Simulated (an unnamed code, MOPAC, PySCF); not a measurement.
Quantity: vertical ionisation energy (energy after one electron is removed minus that of the parent at the parent's geometry), in eV, for 18 gas-phase cases. Each level is set beside frozen-core CCSD(T)/cc-pVTZ (unnamed code) at the same geometry; that level has limits of its own, so these are differences and not errors against nature. The cases were drawn at random from main-group species without core potentials whose T1 diagnostic is under 0.02 (0.04 for open shells) and whose DFT solution showed no instability where it was tested. HF, MP2 and DFT values come from PySCF or the unnamed code, semi-empirical ones (differences of heats of formation) from MOPAC.

```tsv
case	reference level	PBE-D3(BJ)/def2-TZVP
`S`	10.30	10.35
`CC#N`	12.43	12.08
`[SiH2]=CN=[SiH2]` (Si–C–N–Si torsion 180°)	7.31	7.31
`O=C1CO1`	10.98	10.75
`CN(C)C`	8.33	8.14
`N`	10.85	10.98
`CN(C)C`	8.36	8.16
`CSC`	8.66	8.48
`C[SiH]1[SiH]=[SiH]1`	7.92	7.77
`C=CCC` (C–C–C–C torsion 120°)	9.88	9.60
`C/[SiH]=[SiH]/N`	7.24	7.12
`C=C(C)C`	9.51	9.22
`C=O`	10.80	10.72
`[H]/B=C/N=C`	8.71	8.65
`CC#N`	12.43	12.08
`C/C=C/C`	9.37	9.02
`B=C=BO`	9.18	9.20
`NC=O`	10.23	10.20
```

Problem. How far do PBE and the other levels lie from the reference level over this set, and where does PBE do worst and best?

Solution. 
```
level                                            cases  mean signed difference  mean absolute difference  largest
-----------------------------------------------  -----  ----------------------  ------------------------  -------
B3LYP-D3(BJ)/def2-TZVP                               5                  -0.045                     0.102   -0.262
PBE-D3(BJ)/def2-TZVP                                18                  -0.149                     0.170   -0.349
PBE0-D3(BJ)/def2-TZVP                                5                  -0.134                     0.143   -0.291
TPSSh-D3(BJ)/def2-TZVP                               5                  -0.276                     0.276   -0.379
ωB97X-D3(BJ)/def2-TZVP                               5                  +0.014                     0.111   +0.178
frozen-core MP2/cc-pVTZ                             18                  +0.180                     0.191    +0.55
B3LYP/6-31G*                                        18                  -0.200                     0.234   -0.432
PBE/6-31G*                                          18                  -0.295                     0.297    -0.52
SVWN5/6-31G*                                        14                  -0.088                     0.167   -0.361
minus the HOMO energy of AM1                        18                  +0.166                     0.390    +0.84
minus the HOMO energy of B3LYP-D3(BJ)/def2-TZVP      5                   -2.73                      2.73    -3.19
minus the HOMO energy of B3LYP/6-31G*               18                   -3.00                      3.00    -3.96
minus the HOMO energy of HF/3-21G                   18                  +0.184                     0.426    +0.96
minus the HOMO energy of HF/6-31G*                  18                  +0.202                      0.54    +1.13
minus the HOMO energy of HF/STO-3G                  18                   -2.03                      2.03    -4.63
minus the HOMO energy of PBE-D3(BJ)/def2-TZVP       18                   -3.71                      3.71    -4.79
minus the HOMO energy of PBE0-D3(BJ)/def2-TZVP       5                   -2.48                      2.48    -3.00
minus the HOMO energy of PM3                        18                  +0.146                     0.413    +1.17
minus the HOMO energy of PM6                        18                  -0.182                     0.400    -0.86
minus the HOMO energy of PM7                        18                  +0.127                     0.368    -0.93
minus the HOMO energy of SVWN5/6-31G*               18                   -3.92                      3.92    -5.38
minus the HOMO energy of TPSSh-D3(BJ)/def2-TZVP      5                   -3.39                      3.39    -4.02
minus the HOMO energy of ωB97X-D3(BJ)/def2-TZVP      5                  -0.078                     0.224    -0.46
HF/6-31G*                                           17                   -1.39                      1.39    -1.79
HF/cc-pVTZ                                          18                   -1.40                      1.40    -1.59
```
PBE-D3(BJ)/def2-TZVP lies farthest off for `CC#N` (-0.349 eV); `C/C=C/C` (-0.349 eV); `CC#N` (-0.348 eV). It lies closest for `[SiH2]=CN=[SiH2]` (Si–C–N–Si torsion 180°) (+0.001 eV); `B=C=BO` (+0.022 eV); `NC=O` (-0.039 eV).
